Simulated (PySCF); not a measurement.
Isomers of C3H3ClO2. The calculation used PySCF 2.14.0, PBE0-D3(BJ)/def2-SVP geometry optimisation, gas phase. Energies are electronic, without zero-point or thermal terms, for one conformer each. No frequencies were run at this level. Point groups hold within 0.08 Å.

Question: Rank from lowest to highest electronic energy at this level (kJ/mol).
A. `[CH3:1][O:2][C:3]([Cl:4])=[C:5]=[O:6]` with C1–O2–C3–Cl4 -73°
B. `[O:1]=[C:2]([OH:3])/[CH:4]=[CH:5]\[Cl:6]` with O1–C2–O3–H 0°, O1–C2–C4–C5 175°
C. `[CH2:1]=[C:2]([Cl:3])[C:4](=[O:5])[OH:6]` with C1–C2–C4–O5 180°, C2–C4–O6–H 180°

Answer: C (0.0), B (0.4), A (187.0).

As drawn, the lowest has an O–H bond and a C(=O)–O unit, which the highest lacks; the highest has cumulated double bonds, which the lowest lacks. Neighbours about 10 kJ/mol apart or less (C=C(Cl)C(=O)O and O=C(O)/C=C\Cl) can change places with a better method, another conformer or zero-point energy.

```tsv
SMILES	E (Eh)	E rel (kJ/mol)	dipole (D)	point group	A, B, C (MHz)
C=C(Cl)C(=O)O	-725.98160	0.0	2.78	Cs	4926, 2384, 1606
O=C(O)/C=C\Cl	-725.98143	0.4	1.42	near Cs	7403, 1732, 1405
COC(Cl)=C=O	-725.91039	187.0	2.07	C1	3297, 2565, 1537
```

Run times: 3 timed runs behind this (PBE0-D3(BJ)/def2-SVP geometry optimisation; inputs of 9 atoms) took 23 to 33 s of wall time each, on one thread of AMD EPYC 9R14 or Arm Neoverse V2 (where recorded). Some hosts were shared with other jobs, which can slow a run.
